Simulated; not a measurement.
C2H2FNO (`N#COCF`), charge 0, multiplicity 1.

Problem. Give a relaxed structure at PBE0-D4/def2-TZVP. (Best estimate.)

Solution. Computed: 
```xyz
7

N     2.495   -0.143    0.028
C     1.406   -0.203   -0.343
O     0.203   -0.299   -0.799
C    -0.832    0.031    0.116
F    -0.899    1.371    0.259
H    -1.746   -0.335   -0.348
H    -0.628   -0.422    1.088
```

Wall-clock time of a run on this molecule (7 atoms): PBE0-D4/def2-TZVP relaxation, 23 s. It ran on 2 threads of AMD EPYC 7R13. The host was shared, so the time is rough. The program was a development build.
